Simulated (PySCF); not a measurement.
## Computed NMR parameters against published values

Molfile (atoms numbered from 1):
```
C4H9NO
     RDKit          3D

 15 14  0  0  0  0  0  0  0  0999 V2000
   -0.7848   -1.2913    0.2422 C   0  0  0  0  0  0  0  0  0  0  0  0
   -0.0959    0.0111   -0.1723 C   0  0  0  0  0  0  0  0  0  0  0  0
   -1.1012    1.1019   -0.5034 C   0  0  0  0  0  0  0  0  0  0  0  0
    0.8211    0.4672    0.9607 C   0  0  0  0  0  0  0  0  0  0  0  0
    2.0577   -0.0990    0.9597 N   0  0  0  0  0  0  0  0  0  0  0  0
    0.4625    1.2436    1.8220 O   0  0  0  0  0  0  0  0  0  0  0  0
   -1.4061   -1.1250    1.1359 H   0  0  0  0  0  0  0  0  0  0  0  0
   -1.4380   -1.6598   -0.5634 H   0  0  0  0  0  0  0  0  0  0  0  0
   -0.0567   -2.0817    0.4808 H   0  0  0  0  0  0  0  0  0  0  0  0
    0.5283   -0.1931   -1.0613 H   0  0  0  0  0  0  0  0  0  0  0  0
   -1.7970    0.7674   -1.2875 H   0  0  0  0  0  0  0  0  0  0  0  0
   -0.6023    2.0184   -0.8511 H   0  0  0  0  0  0  0  0  0  0  0  0
   -1.6759    1.3639    0.3965 H   0  0  0  0  0  0  0  0  0  0  0  0
    2.6914    0.1249    1.7156 H   0  0  0  0  0  0  0  0  0  0  0  0
    2.3640   -0.7245    0.2299 H   0  0  0  0  0  0  0  0  0  0  0  0
  1  2  1  0
  2  3  1  0
  2  4  1  0
  4  5  1  0
  4  6  2  0
  1  7  1  0
  1  8  1  0
  1  9  1  0
  2 10  1  0
  3 11  1  0
  3 12  1  0
  3 13  1  0
  5 14  1  0
  5 15  1  0
M  END
```

The experiment to reproduce: δ ¹³C C2 34.9; C1/C3 19.5; δ ¹H H10 2.44; H7/H8/H9/H11/H12/H13 1.18 ppm (measured; solution, not stated per compound (mostly CDCl3 or CCl4); Pretsch, Buehlmann, Badertscher, Structure Determination of Organic Compounds, 4th ed. (2009)).

All values are calculated (PySCF 2.14.0 with density-fitted response routines): shielding tensors at KT2/pcSseg-2 (GIAO), PBE0-D3(BJ)/def2-SVP structure. Averaged over atoms made equivalent by symmetry, fast rotation or ring inversion, non-relativistic Hamiltonian, no solvent, one computed conformer.

Problem. How close does the calculation come?

Solution. 
Reference values: measured (solution, not stated per compound (mostly CDCl3 or CCl4); Pretsch, Buehlmann, Badertscher, Structure Determination of Organic Compounds, 4th ed. (2009)).
```csv
atoms,quantity,reference,computed,"computed, scaled"
C2,δ ¹³C,34.9,39.1,36.5
C1/C3,δ ¹³C,19.5,22.3,18.9
H10,δ ¹H,2.44,2.32,–
H7/H8/H9/H11/H12/H13,δ ¹H,1.18,1.10,–
```

Computed shifts are σ(ref) − σ with the named reference compound (TMS for H and C) calculated as an isolated molecule at the same level. The measured values may be among those fitted. Empirical linear scaling, fitted to shifts measured mostly in CDCl3 for H and C (δ vs TMS): ¹³C: δ = 185.87 − 1.044σ (rms 2.6 ppm, 51 shifts, 3.3 ppm with the 1 outlier that the fit left out). Occasional misses reach two or three times the rms, and more in compound classes unlike the fitted ones.

Problem. How far are the unscaled ¹³C shifts from the references?

Solution. Mean signed difference +3.50 ppm, mean absolute 3.50 ppm over 2 comparisons; the largest is +4.2 ppm at C2 (sp3 CH α to a carbonyl).

Problem. How far are the unscaled ¹H shifts from the references?

Solution. Mean signed difference -0.10 ppm, mean absolute 0.10 ppm over 2 comparisons; the largest is -0.12 ppm at H10 (hydrogen on an sp3 CH α to a carbonyl).

4 of the 8 published NMR values on file for this molecule are compared.

The KT2/pcSseg-2 NMR shielding run behind this (15 atoms in its input) took 66 s of wall time on one thread of Arm Neoverse V2, with a peak memory of 1.1 GiB. The host was shared with other jobs.
